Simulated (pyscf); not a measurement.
Single points on ωB97X-D3(BJ)/def2-SVP structures (PySCF, gas phase). MP2 and CC: frozen core, UHF for open shells. ΔMP2 is the change of the MP2 total energy from the triple- to the quadruple-zeta basis.

Question: For H₃C–SiH₂• (SMILES C[SiH2]) + HCl (SMILES Cl) -> H₃C–SiH₂–Cl (SMILES C[SiH2]Cl) + H• (SMILES [H]), a concerted two-bond exchange (doublet surface; H–Si, Cl–H broken, H–Si, Cl–Si formed), PBE/def2-TZVP gives ΔE‡ = 1.9 kcal/mol and ΔE = -5.8 kcal/mol (zero: the separated reactants). In which direction and how far do M06-2X/def2-TZVP, ωB97M-D3(BJ)/def2-TZVP, CCSD(T)/def2-TZVPP + ΔMP2(QZVPP) move these?

Answer: M06-2X: ΔE‡ = 7.5 kcal/mol, ΔE = -8.3 kcal/mol; ωB97M-D3(BJ): ΔE‡ = 6.4 kcal/mol, ΔE = -9.2 kcal/mol; CCSD(T): ΔE‡ = 9.9 kcal/mol, ΔE = -7.0 kcal/mol. PBE's barrier lies under all of them, by 4.5 to 8.0 kcal/mol. Its reaction energy lies over all of them, by 1.2 to 3.4 kcal/mol. Low barriers are usual for a GGA, whose delocalisation error favours stretched bonds. This is the saddle that the search found; another between the same sides may lie lower. The CCSD(T) − MP2 part came from the unnamed code, without density fitting, on the same reference.
